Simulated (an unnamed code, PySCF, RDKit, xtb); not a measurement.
# C2H3FS: from the formula to a structure, part 2 of 2

Only the formula C2H3FS is given. Aim: find the structure of lowest free energy at 298.15 K, then its properties.

xtb, the unnamed code and PySCF; isolated molecules. The steps go on from the part before.

### 11 The ranking

Energies in kcal/mol from c585a; G adds the thermal terms to the CCSD(T)/def2-TZVP energy. The columns left of the relaxed level are at the tight-binding geometries.

| label | SMILES | spin | GFN2-xTB | HF/STO-3G | r2SCAN-D4/def2-SVP | PBE0-D3(BJ)/def2-SVP | HF/def2-TZVP | MP2/def2-TZVP | CCSD(T)/def2-TZVP | G | share at equilibrium | T1 |
| --- | --- | --- | --- | --- | --- | --- | --- | --- | --- | --- | --- | --- |
| c585a | CC(F)=S | singlet | 0.0 | 0.0 | 0.0 | 0.0 | 0.0 | 0.0 | 0.0 | 0.0 | 100.0 % | 0.016 |
| c443a | F/C=C\S | singlet | 7.3 | 8.9 | 12.6 | 12.4 | 10.4 | 14.0 | 12.6 | 11.2 | < 0.1 % | 0.013 |
| c007a | F[C@@H]1CS1 | singlet | 2.6 | 0.5 | 11.7 | 10.0 | 12.4 | 10.2 | 11.5 | 12.2 | < 0.1 % | 0.012 |

Lowest found: c585a, `CC(F)=S`, a singlet of point group Cs. Bond lengths: C1–C2 1.486 Å, C2–F3 1.331 Å, C2–S4 1.609 Å, C1–H5 1.094 Å, C1–H6 1.102 Å, C1–H7 1.102 Å. Angles: C1–C2–F3 110.3°, C1–C2–S4 128.5°, F3–C2–S4 121.1°, C2–C1–H5 111.2°, C2–C1–H6 109.3°, C2–C1–H7 109.3°, H5–C1–H6 110.1°, H5–C1–H7 110.1°, H6–C1–H7 106.7°.

```xyz
7

C    -2.6158    0.4318   -1.3386
C    -1.5842    1.4870   -1.1617
F    -1.1959    1.5462    0.1099
S    -0.9562    2.4701   -2.2693
H    -2.9452    0.3708   -2.3804
H    -2.2046   -0.5382   -1.0143
H    -3.4748    0.6481   -0.6823
```

### 12 Density, orbitals and dipole (PBE0/def2-TZVPD)

The input, input.yaml:

```yaml
basis:
  gaussian: {orbitals: def2-TZVPD}
crystal:
  periodic: [false, false, false]
  atoms:
    - symbol: C
      position_ang: [-2.615794, 0.431844, -1.338579]
    - symbol: C
      position_ang: [-1.584159, 1.487012, -1.161731]
    - symbol: F
      position_ang: [-1.195946, 1.546244, 0.109941]
    - symbol: S
      position_ang: [-0.956235, 2.470079, -2.269260]
    - symbol: H
      position_ang: [-2.945153, 0.370835, -2.380382]
    - symbol: H
      position_ang: [-2.204637, -0.538222, -1.014323]
    - symbol: H
      position_ang: [-3.474755, 0.648061, -0.682327]
total_charge: 0
hamiltonian: {xc: {name: PBE0}}
output: {forces: true, orbitals: {seedname: orbitals}}
```

Run with:

```
$ dft run input.yaml --threads 1 --pin off --max-ram 2610MiB --events-out events.jsonl --progress --plain --runs-dir runs
```

The program printed, shortened:

```text
Warning: RAYON_NUM_THREADS=1 ignored (pool sized by the plan → 1); use --threads N
Functional definition: PBE0
  name "PBE0"
[...]
1013 factors; their error is unknown
[...]
mean field -15668.18731036 eV, -575.7952633771 hartree, gradient 1.4e-5 eV, S^2 0.000000; 0 other end points of the search recorded, 0 dependent functions left out
[...]
reference -15668.18735533 eV, -575.7952650296 hartree; 20, 20 occupied and 167, 167 virtual orbitals, 1013 factors
Total energy: -15668.18735533 eV, -575.7952650296 hartree
Atom 0 at    -2.615794     0.431844    -1.338579 Å, force    -0.110969    -0.121684     0.011020 eV/Å
Atom 1 at    -1.584159     1.487012    -1.161731 Å, force    -0.075890     0.034513    -0.412007 eV/Å
Atom 2 at    -1.195946     1.546244     0.109941 Å, force     0.063864     0.029271     0.139197 eV/Å
Atom 3 at    -0.956235     2.470079    -2.269260 Å, force    -0.086281    -0.155642     0.224917 eV/Å
Atom 4 at    -2.945153     0.370835    -2.380382 Å, force     0.100342     0.029541     0.277923 eV/Å
Atom 5 at    -2.204637    -0.538222    -1.014323 Å, force    -0.090427     0.227419    -0.082683 eV/Å
Atom 6 at    -3.474755     0.648061    -0.682327 Å, force     0.199362    -0.043418    -0.158367 eV/Å
Dipole moment:    -0.348811    -0.383547     0.035731 e Å
```

Wall time 4.2 s (1 thread of Intel Xeon 6975P-C (Granite Rapids), shared host).

### 13 Frequencies after a tight-binding relaxation (GFN2-xTB)

The input, start.xyz:

```xyz
7
c585a
C     -2.615794     0.431844    -1.338579
C     -1.584159     1.487012    -1.161731
F     -1.195946     1.546244     0.109941
S     -0.956235     2.470079    -2.269260
H     -2.945153     0.370835    -2.380382
H     -2.204637    -0.538222    -1.014323
H     -3.474755     0.648061    -0.682327
```

Run with:

```
$ xtb start.xyz --gfn 2 --ohess tight
```

The program printed, shortened:

```text
* xtb version 6.7.1
[...]
          :  # basis functions                  25          :
[...]
          :  # electrons                        24          :
[...]
          :  Hamiltonian                  GFN2-xTB          :
[...]
          :  net charge                          0          :
          :  unpaired electrons                  0          :
[...]
   *** convergence criteria satisfied after 10 iterations ***
[...]
   *** GEOMETRY OPTIMIZATION CONVERGED AFTER 5 ITERATIONS ***
[...]
   *** convergence criteria satisfied after 3 iterations ***
[...]
         ::                     SUMMARY                     ::
         :::::::::::::::::::::::::::::::::::::::::::::::::::::
         :: total energy             -13.761960202015 Eh    ::
         :: gradient norm              0.000168308621 Eh/a0 ::
         :: HOMO-LUMO gap              1.913351645446 eV    ::
         ::.................................................::
         :: SCC energy               -13.873048204301 Eh    ::
         :: -> isotropic ES            0.015707385204 Eh    ::
         :: -> anisotropic ES          0.000178668517 Eh    ::
         :: -> anisotropic XC          0.002308200115 Eh    ::
         :: -> dispersion             -0.003165468546 Eh    ::
         :: repulsion energy           0.111088002286 Eh    ::
         :: add. restraining           0.000000000000 Eh    ::
         :: total charge              -0.000000000000 e     ::
         :::::::::::::::::::::::::::::::::::::::::::::::::::::
[...]
        12        2.0000           -0.3859714             -10.5028 (HOMO)
        13                         -0.3156571              -8.5895 (LUMO)
[...]
     #   Z          covCN         q      C6AA      α(0)
     1   6 C        3.786    -0.130    23.009     6.832
     2   6 C        2.738     0.238    23.028     7.857
     3   9 F        0.825    -0.181    11.034     3.924
     4  16 S        1.048    -0.197   147.464    20.538
     5   1 H        0.925     0.084     1.939     2.178
     6   1 H        0.924     0.093     1.853     2.129
     7   1 H        0.924     0.093     1.853     2.129
[...]
          | TOTAL ENERGY              -13.761960202015 Eh   |
          | TOTAL ENTHALPY            -13.711326902228 Eh   |
          | TOTAL FREE ENERGY         -13.744959835059 Eh   |
          | GRADIENT NORM               0.000168220146 Eh/α |
[...]
```

### 14 Electronic excitations (TD-PBE0/def2-SVPD)

An in-house driver calls PySCF's response routines at TD-PBE0/def2-SVPD; it has no typed input.

The program printed:

```text
coarse grid: 6744 points
cycle   1  E = -575.3445598999  dE =  4.372e-01  |g| = 5.122e-01  |ddm| = 3.329e+00
cycle   2  E = -575.2085872374  dE =  1.360e-01  |g| = 9.189e-01  |ddm| = 1.482e+00
cycle   3  E = -575.4019970268  dE = -1.934e-01  |g| = 1.365e-01  |ddm| = 1.105e+00
cycle   4  E = -575.4063502107  dE = -4.353e-03  |g| = 4.673e-02  |ddm| = 1.991e-01
cycle   5  E = -575.4068309812  dE = -4.808e-04  |g| = 1.493e-02  |ddm| = 6.084e-02
cycle   6  E = -575.4068772350  dE = -4.625e-05  |g| = 2.514e-03  |ddm| = 1.860e-02
cycle   7  E = -575.4068786614  dE = -1.426e-06  |g| = 6.459e-04  |ddm| = 3.945e-03
final grid: 61888 points
cycle   8  E = -575.4655593287  dE = -4.170e-06  |g| = 8.645e-03  |ddm| = 4.073e-02
cycle   9  E = -575.4655064033  dE =  5.293e-05  |g| = 1.606e-02  |ddm| = 2.963e-02
cycle  10  E = -575.4655787901  dE = -7.239e-05  |g| = 1.815e-03  |ddm| = 2.128e-02
cycle  11  E = -575.4655796026  dE = -8.126e-07  |g| = 2.426e-04  |ddm| = 2.185e-03
cycle  12  E = -575.4655796118  dE = -9.184e-09  |g| = 9.731e-05  |ddm| = 3.192e-04
cycle  13  E = -575.4655796136  dE = -1.750e-09  |g| = 1.852e-05  |ddm| = 1.019e-04
cycle  14  E = -575.4655796137  dE = -9.277e-11  |g| = 3.836e-06  |ddm| = 3.326e-05
converged SCF energy = -575.4655796137

Static polarisability (au): isotropic 47.653, principal 36.039 43.858 63.063

Singlet excitations
state   eV       nm        f      main configurations
  1   3.2117    386.0   0.00006   H->L 1.00
  2   6.0120    206.2   0.20948   H-1->L 0.91
  3   6.5731    188.6   0.06237   H->L+1 0.96
  4   6.7074    184.8   0.00142   H-2->L 0.98
  5   7.3210    169.4   0.01364   H->L+2 0.98
  6   7.8802    157.3   0.09427   H->L+3 0.75, H->L+4 0.19
  7   7.9045    156.9   0.02338   H-1->L+1 0.95
  8   7.9365    156.2   0.00021   H->L+5 0.98

Triplet excitations (Tamm-Dancoff, eV): 2.7444 3.4419 5.9956
```

The roots found:

| excited state | energy (eV) | strength |
| --- | --- | --- |
| 1 | 3.212 | 0.0001 |
| 2 | 6.012 | 0.2095 |
| 3 | 6.573 | 0.0624 |
| 4 | 6.707 | 0.0014 |
| 5 | 7.321 | 0.0136 |
| 6 | 7.880 | 0.0943 |
| 7 | 7.904 | 0.0234 |
| 8 | 7.936 | 0.0002 |

### 15 NMR shieldings (GIAO PBE0/pcSseg-1)

An in-house driver calls PySCF's response routines at GIAO PBE0/pcSseg-1; it has no typed input.

The program printed:

```text
coarse grid: 6744 points
cycle   1  E = -575.5738337606  dE =  4.683e-01  |g| = 5.445e-01  |ddm| = 2.367e+00
cycle   2  E = -575.4317290106  dE =  1.421e-01  |g| = 9.734e-01  |ddm| = 1.069e+00
cycle   3  E = -575.6354895869  dE = -2.038e-01  |g| = 1.463e-01  |ddm| = 7.904e-01
cycle   4  E = -575.6398747711  dE = -4.385e-03  |g| = 5.439e-02  |ddm| = 1.732e-01
cycle   5  E = -575.6405490970  dE = -6.743e-04  |g| = 1.508e-02  |ddm| = 5.575e-02
cycle   6  E = -575.6405935609  dE = -4.446e-05  |g| = 2.386e-03  |ddm| = 1.209e-02
cycle   7  E = -575.6405947415  dE = -1.181e-06  |g| = 7.749e-04  |ddm| = 2.411e-03
final grid: 61888 points
cycle   8  E = -575.6722072515  dE = -8.580e-06  |g| = 8.684e-03  |ddm| = 1.683e-02
cycle   9  E = -575.6721581227  dE =  4.913e-05  |g| = 1.589e-02  |ddm| = 2.128e-02
cycle  10  E = -575.6722256273  dE = -6.750e-05  |g| = 1.846e-03  |ddm| = 1.559e-02
cycle  11  E = -575.6722264508  dE = -8.236e-07  |g| = 2.397e-04  |ddm| = 1.670e-03
cycle  12  E = -575.6722264580  dE = -7.124e-09  |g| = 1.087e-04  |ddm| = 2.071e-04
cycle  13  E = -575.6722264598  dE = -1.809e-09  |g| = 2.437e-05  |ddm| = 7.629e-05
cycle  14  E = -575.6722264599  dE = -1.512e-10  |g| = 3.264e-06  |ddm| = 2.626e-05
converged SCF energy = -575.6722264599

GIAO shielding tensors (ppm)
atom      isotropic    diamagn.    paramagn.     s11        s22        s33       span
  0 C      149.907     249.359     -99.452    128.305    133.594    187.822     59.517
  1 C      -43.432     248.713    -292.145   -250.989     50.407     70.285    321.274
  2 F       63.751     478.926    -415.175   -212.784     99.153    304.884    517.668
  3 S      -44.917    1055.966   -1100.882   -657.177    -63.030    585.457   1242.634
  4 H       28.588      26.943       1.646     24.715     28.964     32.086      7.372
  5 H       28.690      30.740      -2.050     25.600     27.089     33.380      7.780
  6 H       28.689      26.227       2.463     25.601     27.088     33.380      7.779
```

Isotropic shieldings, averaged over atoms that the bond graph makes equivalent (absolute, not shifts):

| atoms | shielding (ppm) |
| --- | --- |
| C1 | 149.9 |
| C2 | -43.4 |
| F3 | 63.8 |
| S4 | -44.9 |
| H5, H6, H7 | 28.66 |

### 16 The cation at the same geometry (PBE0/def2-TZVPD)

The input, input.yaml:

```yaml
crystal:
  periodic: [false, false, false]
  atoms:
    - {symbol: C, position_ang: [-2.615794, 0.431844, -1.338579]}
    - {symbol: C, position_ang: [-1.584159, 1.487012, -1.161731]}
    - {symbol: F, position_ang: [-1.195946, 1.546244, 0.109941]}
    - {symbol: S, position_ang: [-0.956235, 2.470079, -2.269260]}
    - {symbol: H, position_ang: [-2.945153, 0.370835, -2.380382]}
    - {symbol: H, position_ang: [-2.204637, -0.538222, -1.014323]}
    - {symbol: H, position_ang: [-3.474755, 0.648061, -0.682327]}
basis:
  gaussian:
    orbitals: def2-TZVPD
total_charge: 1
magnetization:
  spin_polarized: true
  initial_magnetization: 1
hamiltonian:
  xc: pbe0
```

Run with:

```
$ dft run input.yaml --threads 1 --pin off --max-ram 2610MiB --events-out events.jsonl --progress --plain --runs-dir runs
```

The program printed:

```text
Warning: RAYON_NUM_THREADS=1 ignored (pool sized by the plan → 1); use --threads N
[... 2 set-up lines as earlier in the session ...]
  parameter a = 0.25
  parameter kappa = 0.804
  parameter beta = 0.06672455060314922
  exchange = (1 - a)*pbe_x(kappa = kappa, mu = beta*pi^2/3) + a*exact_x
  correlation = pbe_c(beta = beta)
1013 factors; their error is unknown
mean field evaluation 1: about -15642.3949 eV, gradient 6.1e1 eV
mean field evaluation 2: about -15578.3545 eV, gradient 1.3e2 eV
mean field evaluation 4: about -15657.9056 eV, gradient 1.5e1 eV
mean field evaluation 8: about -15658.6859 eV, gradient 9.6e-2 eV
mean field evaluation 16: about -15658.7136 eV, gradient 4.6e-4 eV
mean field -15658.71355497 eV, -575.4471092878 hartree, gradient 5.4e-5 eV, S^2 0.758863; 2 other end points of the search recorded, 0 dependent functions left out
reference -15658.71358595 eV, -575.4471104264 hartree; 20, 19 occupied and 167, 168 virtual orbitals, 1013 factors
Total energy: -15658.71358595 eV, -575.4471104264 hartree
```

Wall time 6.6 s (1 thread of Intel Xeon 6975P-C (Granite Rapids), shared host).

Difference from the parent: 9.47 eV.

### 17 The anion at the same geometry (PBE0/def2-TZVPD)

Edit input.yaml of step 16 so:

```diff
@@ -11,9 +11,6 @@
 basis:
-  gaussian:
-    orbitals: def2-TZVPD
-total_charge: 1
-magnetization:
-  spin_polarized: true
-  initial_magnetization: 1
-hamiltonian:
-  xc: pbe0
+  gaussian: {orbitals: def2-TZVPD}
+total_charge: -1
+magnetization: {spin_polarized: true, initial_magnetization: 1}
+hamiltonian: {xc: pbe0}
+scf: {lower_state_search: off}
```

Run with:

```
$ dft run input.yaml --threads 1 --pin off --max-ram 2610MiB --events-out events.jsonl --progress --plain --runs-dir runs
```

The program printed, shortened:

```text
Warning: RAYON_NUM_THREADS=1 ignored (pool sized by the plan → 1); use --threads N
[... 2 set-up lines as earlier in the session ...]
[...]
1013 factors; their error is unknown
[...]
mean field -15668.28456368 eV, -575.7988373707 hartree, gradient 4.1e-6 eV, S^2 0.756834; 0 other end points of the search recorded, 0 dependent functions left out
reference -15668.28460387 eV, -575.7988388473 hartree; 21, 20 occupied and 166, 167 virtual orbitals, 1013 factors
Total energy: -15668.28460387 eV, -575.7988388473 hartree
Checks for a lower state left out: stability, starts, cluster_reference, orbital_swaps, neighbouring_geometries, increment
```

Wall time 4.2 s (1 thread of Intel Xeon 6975P-C (Granite Rapids), shared host).

Parent less the species with the added electron: 0.10 eV.

### 18 The triplet at the same geometry (PBE0/def2-TZVPD)

Edit input.yaml of step 17 so:

```diff
@@ -11,6 +11,8 @@
 basis:
-  gaussian: {orbitals: def2-TZVPD}
-total_charge: -1
-magnetization: {spin_polarized: true, initial_magnetization: 1}
-hamiltonian: {xc: pbe0}
-scf: {lower_state_search: off}
+  gaussian:
+    orbitals: def2-TZVPD
+magnetization:
+  spin_polarized: true
+  initial_magnetization: 2
+hamiltonian:
+  xc: pbe0
```

Run with:

```
$ dft run input.yaml --threads 1 --pin off --max-ram 2610MiB --events-out events.jsonl --progress --plain --runs-dir runs
```

The program printed, shortened:

```text
Warning: RAYON_NUM_THREADS=1 ignored (pool sized by the plan → 1); use --threads N
[... 7 set-up lines as earlier in the session ...]
1013 factors; their error is unknown
mean field evaluation 1: about -15659.4279 eV, gradient 3.6e1 eV
mean field evaluation 2: about -15647.6057 eV, gradient 5.7e1 eV
mean field evaluation 4: about -15665.3799 eV, gradient 3.4e0 eV
mean field evaluation 8: about -15665.4648 eV, gradient 2.8e-1 eV
mean field evaluation 16: about -15665.4651 eV, gradient 1.2e-4 eV
mean field -15665.46507027 eV, -575.6952228990 hartree, gradient 3.2e-5 eV, S^2 2.009702; 2 other end points of the search recorded, 0 dependent functions left out
reference -15665.46511954 eV, -575.6952247095 hartree; 21, 19 occupied and 166, 168 virtual orbitals, 1013 factors
Total energy: -15665.46511954 eV, -575.6952247095 hartree
```

Run time: 8.1 s. Hardware: 1 thread of Intel Xeon 6975P-C (Granite Rapids), shared host.

It lies 2.72 eV above the singlet.

### 19 Stability of the closed-shell solution (PBE0/def2-SVP)

The input, geometry.xyz:

```xyz
7
C2H3FS
C     -2.615794     0.431844    -1.338579
C     -1.584159     1.487012    -1.161731
F     -1.195946     1.546244     0.109941
S     -0.956235     2.470079    -2.269260
H     -2.945153     0.370835    -2.380382
H     -2.204637    -0.538222    -1.014323
H     -3.474755     0.648061    -0.682327
```

The input, run.py:

```python
from pyscf import gto, dft

system = gto.M(
    atom='geometry.xyz',
    max_memory=1860,
    charge=0,
    verbose=3,
    basis='def2-svp',
)

calc0 = dft.RKS(system)
calc0.xc = 'pbe0'
calc0 = calc0.density_fit(auxbasis='def2-universal-jkfit')
calc0.grids.level = 3
calc0.max_cycle = 100
calc0.kernel()
if not calc0.converged:
    calc0 = calc0.newton().run(calc0.mo_coeff, calc0.mo_occ)

e_final = calc0.e_tot
print(f'total energy: {e_final:.8f} hartree')
mo_i, mo_e, stable_i, stable_e = calc0.stability(internal=True, external=True, return_status=True)
print('stable: internal', stable_i, 'external', stable_e)
```

Run with:

```
$ OMP_NUM_THREADS=1 python run.py
```

The program printed:

```text
converged SCF energy = -575.448041182775
total energy: -575.44804118 hartree
<class 'pyscf.df.df_jk.DFRKS'> wavefunction is stable in the internal stability analysis
<class 'pyscf.df.df_jk.DFRKS'> wavefunction is stable in the real -> complex stability analysis
<class 'pyscf.df.df_jk.DFRKS'> wavefunction is stable in the RHF/RKS -> UHF/UKS stability analysis
stable: internal True external True
```

### 20 Outcome

What follows sums up all 2 parts.

| quantity | value |
| --- | --- |
| lowest structure found | CC(F)=S, singlet, Cs |
| next finalist | F/C=C\S, singlet, 11.2 kcal/mol higher in G |
| share at equilibrium, among the finalists | 100.0 % |
| funnel | 46 starts, 40 minima at GFN2-xTB, 14 screening runs, 6 relaxed, 3 ranked |
| harmonic wavenumbers, lowest and highest (PBE0-D3(BJ)/def2-SVP) | 146 and 3223 cm⁻¹ |
| rotational constants, same geometry | 0.3423, 0.1657, 0.114 cm⁻¹ |
| dipole moment (PBE0/def2-TZVPD) | 2.50 D |
| HOMO energy (PBE0/def2-TZVPD) | -7.15 eV |
| LUMO energy (PBE0/def2-TZVPD) | -2.08 eV |
| HOMO–LUMO gap (PBE0/def2-TZVPD) | 5.07 eV |
| lowest excitation (TD-PBE0/def2-SVPD) | 3.21 eV (f = 0.000) |
| strongest of the states computed, same level | 6.01 eV (f = 0.209) |
| lowest triplet excitation, same level, Tamm-Dancoff | 2.74 eV |
| vertical ionisation energy | 9.47 eV |
| vertical electron affinity | 0.10 eV |
| vertical triplet less singlet | +2.72 eV |

In words: The search ends on `CC(F)=S`. The margin of 11.2 kcal/mol over the next finalist is beyond the usual error of the last level; it says nothing of structures that weren't ranked. GFN2-xTB, HF/STO-3G, r2SCAN-D4/def2-SVP, PBE0-D3(BJ)/def2-SVP, HF/def2-TZVP and MP2/def2-TZVP already put its bonding pattern lowest among the structures in one piece. The search is not exhaustive (a finite list of starts, one conformer a finalist), so a lower isomer can't be ruled out. Patterns outside the rules of the enumeration were met only by chance.
